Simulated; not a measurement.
System: trifluoromethane, CHF3 (charge 0, singlet). SMILES: FC(F)F
Geometry from a B3LYP-D3(BJ)/def2-TZVP optimisation:
```
C
F 1 1.3402
F 1 1.3402 2 108.50
F 1 1.3402 2 108.50 3 117.69
H 1 1.0903 2 110.43 4 121.16
```
Charge 0, spin multiplicity 1.

Wanted: enthalpy of formation at 298 K, in kcal/mol. Set-up: dispersion terms only where a functional's name holds one; UHF or UKS for open shells; spin-orbit terms left out; non-relativistic. First-principles rows: single points at B3LYP-D3(BJ) geometries, with unscaled harmonic terms from B3LYP/6-31G* at its own minima, enthalpies of formation by atomisation with measured atoms.

```
species  coefficient  E at B3LYP/STO-3G, Eh  E at B3LYP/def2-TZVPD, Eh  H(298 K) - E, kcal/mol
-------  -----------  ------------------------------  ----------------------------------  ----------------------
FC(F)F            +1                      -333.36332                          -338.39587                   18.80
C atom            -1                       -37.35240                           -37.85953                       -
F atom            -3                       -98.26898                           -99.77110                       -
H atom            -1                        -0.46753                            -0.50215                       -
```

The atoms take no thermal term, since their enthalpies of formation at 0 K are used: the result is the sum of coefficient times E, plus the molecule's thermal term, plus number times (enthalpy of formation minus H(298) - H(0)) over the atoms. Measured values of the atoms (G2/97 table in ASE), kcal/mol:

```tsv
atom	number	enthalpy of formation of the gas at 0 K	H(298) - H(0) of the element's standard state
C	1	169.98	0.25
F	3	18.47	1.05
H	1	51.63	1.01
```

Measured values: Active Thermochemical Tables 1.112 (ions: stationary electron), as tabulated in the package chemicals; they hold spin-orbit and core effects, anharmonicity.  Value to compare with, the measured value: -166.3 kcal/mol. 1 Eh = 627.5095 kcal/mol.

Compute it at each level from the table, and compare with the measured value.


- B3LYP/STO-3G: the sum of coefficient times E is -0.73645 Eh, or -462.13 kcal/mol; the thermal terms add 18.80; the atoms' measured terms add 272.61. Result: -170.7 kcal/mol. Its error against the measured value is -4.4 kcal/mol.
- B3LYP/def2-TZVPD: the sum of coefficient times E is -0.72089 Eh, or -452.37 kcal/mol; the thermal terms add 18.80; the atoms' measured terms add 272.61. Result: -161.0 kcal/mol. Its error against the measured value is 5.3 kcal/mol.
